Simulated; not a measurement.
Input file for the program: R-CAM-B3LYP/def2-TZVPPD on CH6Si (SMILES C[SiH3]) with ghost functions. Files ending in .json are basis or fitting sets from the Basis Set Exchange.

Input:
```yaml
crystal:
  periodic: [false, false, false]
  atoms:
    - {symbol: C, position_ang: [1.06252027, -0.96973244, 3.52755854]}
    - {symbol: Si, position_ang: [-0.34077481, 0.26981677, 3.48902185]}
    - {symbol: H, position_ang: [1.92750087, -0.56105700, 4.05321606]}
    - {symbol: H, position_ang: [1.36527512, -1.22609948, 2.51216204]}
    - {symbol: H, position_ang: [0.75832450, -1.88488853, 4.03894600]}
    - {symbol: H, position_ang: [-0.76156429, 0.62561892, 4.86831240]}
    - {symbol: H, position_ang: [-1.52490396, -0.27978883, 2.78431829]}
    - {symbol: H, position_ang: [0.06504011, 1.52175871, 2.80450301]}
basis:
  gaussian:
    orbitals: def2-TZVPPD.json
    ghost_atoms:
      - {symbol: C, position_ang: [-0.68172058, 0.49251266, -0.30165832]}
      - {symbol: F, position_ang: [0.31605755, -0.27142533, 0.29945556]}
      - {symbol: H, position_ang: [-0.48880645, 0.53151060, -1.37406917]}
      - {symbol: H, position_ang: [-1.64547436, 0.02295301, -0.10493167]}
      - {symbol: H, position_ang: [-0.65735704, 1.49457292, 0.12639161]}
hamiltonian:
  xc: {name: CAM-B3LYP}
scf: {lower_state_search: off}
```

**Question.** What total energy does the run end on?

**Answer.** -331.2108 hartree.

**Question.** How many basis functions does it have, and what does it roughly cost on one machine?

**Answer.** 315 functions; about 10 core-seconds (a rough figure).
